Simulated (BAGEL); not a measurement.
# CHF2 (SMILES F[CH]F) at UHF/def2-TZVPP (density fitting with qzvpp-jkfit)

Aim: the vertical doublet–quartet gap of CHF2 at UHF/def2-TZVPP (density fitting with qzvpp-jkfit), from 2 runs. 

The calculation is run with BAGEL 1.2.2.

2 further runs of the same task are left out: 2 set aside as unsound or not needed. Runs told in other sessions of the task aren't counted.

## 1. The molecule

CHF2: 4 atoms, total charge 0, spin state doublet. SMILES: `F[CH]F`. Geometry: relaxed at PBE0-D4/def2-TZVP.

Bond lengths: F1–C2 1.321 Å, C2–F3 1.321 Å, C2–H4 1.090 Å. Angles: F1–C2–F3 111.3°, F1–C2–H4 114.3°, F3–C2–H4 114.3°.

## 2. A single-point energy at UHF/def2-TZVPP (density fitting with qzvpp-jkfit)

Contents of hf.json:

```json
{ "bagel": [

{
  "title": "molecule",
  "basis": "tzvpp",
  "df_basis": "qzvpp-jkfit",
  "angstrom": true,
  "geometry": [
    { "atom": "F", "xyz": [   -1.208200,    0.264600,   -0.141700 ] },
    { "atom": "C", "xyz": [    0.038600,    0.063400,    0.244400 ] },
    { "atom": "F", "xyz": [    0.433100,   -1.166800,   -0.029600 ] },
    { "atom": "H", "xyz": [    0.736500,    0.838700,   -0.073100 ] }
  ]
},
{ "title": "uhf", "nopen": 1 },
{ "title": "print", "file": "orbitals.molden", "orbitals": true }

]}
```

On the command line:

```
$ BAGEL_NUM_THREADS=1 BAGEL hf.json > hf.out
```

Output:

```text
* using 1 threads per process

  ===============================================================
  ===============================================================

  *** Geometry ***

  { "atom" : "F", "xyz" : [     -2.283167,      0.500022,     -0.267774 ] },
  { "atom" : "C", "xyz" : [      0.072943,      0.119809,      0.461849 ] },
  { "atom" : "F", "xyz" : [      0.818440,     -2.204932,     -0.055936 ] },
  { "atom" : "H", "xyz" : [      1.391783,      1.584913,     -0.138139 ] },

  Number of auxiliary basis functions:      247

  Since a DF basis is specified, we compute 2- and 3-index integrals:
    o Being stored without compression. Storage requirement is 0.023 GB

  Number of basis functions:      107
  Number of electrons      :       25

    * METHOD: MOLECULE                             0.10

  *** Open-shell HF ***

  === Nuclear Repulsion ===
    70.5382683339

      * DIIS with orbital gradients will be used.

  === UHF iteration (tzvpp) ===
      0       -237.18144895          0.04286696           0.04
      1       -237.30042736          0.02964283           0.05
      2       -237.34490809          0.01847690           0.05
      3       -237.37366974          0.00134451           0.05
      4       -237.37441664          0.00034605           0.05
      5       -237.37451622          0.00012171           0.05
      6       -237.37453895          0.00003140           0.05
      7       -237.37454196          0.00001221           0.05
      8       -237.37454277          0.00000356           0.05
      9       -237.37454286          0.00000207           0.05
     10       -237.37454289          0.00000112           0.05
     11       -237.37454289          0.00000061           0.05
     12       -237.37454289          0.00000022           0.05
     13       -237.37454289          0.00000008           0.05
     14       -237.37454289          0.00000005           0.05
     15       -237.37454289          0.00000002           0.05
     16       -237.37454289          0.00000001           0.05
    * SCF iteration converged.

    * S^2 (UHF) is 0.7561

    * Permanent dipole moment:
           (   -0.421219,    -0.485659,    -0.033679) a.u.

    * METHOD: UHF                                  0.89

    * METHOD: PRINT                                0.03

  ===============================================================
```

Run time: 1.1 s. Hardware: 1 thread of Arm Neoverse V1, shared host.

## 3. The quartet

Contents of input.json:

```json
{ "bagel": [

{
  "title": "molecule",
  "basis": "tzvpp",
  "df_basis": "qzvpp-jkfit",
  "angstrom": "true",
  "geometry": [
    { "atom": "F", "xyz": [      -1.208200,       0.264600,      -0.141700 ] },
    { "atom": "C", "xyz": [       0.038600,       0.063400,       0.244400 ] },
    { "atom": "F", "xyz": [       0.433100,      -1.166800,      -0.029600 ] },
    { "atom": "H", "xyz": [       0.736500,       0.838700,      -0.073100 ] }
  ]
},

{
  "title": "uhf",
  "nopen": 3
},

{
  "title": "print",
  "file": "orbitals.molden",
  "orbitals": "true"
}

]}
```

On the command line:

```
$ BAGEL_NUM_THREADS=1 BAGEL input.json > input.out
```

Output:

```text
* using 1 threads per process

  ===============================================================
  ===============================================================

  *** Geometry ***

  { "atom" : "F", "xyz" : [     -2.283167,      0.500022,     -0.267774 ] },
  { "atom" : "C", "xyz" : [      0.072943,      0.119809,      0.461849 ] },
  { "atom" : "F", "xyz" : [      0.818440,     -2.204932,     -0.055936 ] },
  { "atom" : "H", "xyz" : [      1.391783,      1.584913,     -0.138139 ] },

  Number of auxiliary basis functions:      247

  Since a DF basis is specified, we compute 2- and 3-index integrals:
    o Being stored without compression. Storage requirement is 0.023 GB

  Number of basis functions:      107
  Number of electrons      :       25

    * METHOD: MOLECULE                             0.09

  *** Open-shell HF ***

  === Nuclear Repulsion ===
    70.5382683339

      * DIIS with orbital gradients will be used.

  === UHF iteration (tzvpp) ===
      0       -236.69450352          0.03803339           0.04
      1       -236.79334698          0.03239068           0.04
      2       -236.84673962          0.02304056           0.05
      3       -236.90180568          0.00284301           0.05
      4       -236.91466457          0.00245887           0.05
      5       -236.92386591          0.00199773           0.05
      6       -236.93483939          0.00113954           0.05
      7       -236.93784179          0.00046040           0.05
      8       -236.93796123          0.00042553           0.05
      9       -236.93802558          0.00015615           0.05
     10       -236.93805259          0.00009650           0.05
     11       -236.93805942          0.00004820           0.05
     12       -236.93806287          0.00002643           0.05
     13       -236.93806356          0.00001034           0.05
     14       -236.93806365          0.00000571           0.05
     15       -236.93806370          0.00000182           0.05
     16       -236.93806370          0.00000067           0.05
     17       -236.93806370          0.00000039           0.05
     18       -236.93806370          0.00000021           0.05
     19       -236.93806370          0.00000011           0.05
     20       -236.93806370          0.00000005           0.05
     21       -236.93806370          0.00000003           0.05
     22       -236.93806370          0.00000001           0.05
     23       -236.93806370          0.00000001           0.05
    * SCF iteration converged.

    * S^2 (UHF) is 3.7614

    * Permanent dipole moment:
           (    0.832781,     0.922852,    -0.407209) a.u.

    * METHOD: UHF                                  1.20

    * METHOD: PRINT                                0.03

  ===============================================================
```

Wall time 1.4 s (1 thread of Arm Neoverse V1, shared host).

## 4. Summary of results

At UHF/def2-TZVPP (density fitting with qzvpp-jkfit):

```
                                        quantity          value
                           doublet: total energy  -237.37454 Eh
                          doublet: dipole moment         1.64 D
                                   doublet: ⟨S²⟩          0.756
                           quartet: total energy  -236.93806 Eh
                          quartet: dipole moment         3.32 D
                                   quartet: ⟨S²⟩          3.761
vertical energy of the quartet above the doublet      11.877 eV
```

What this shows: At this shape the quartet lies 11.88 eV (274 kcal/mol) above the doublet.
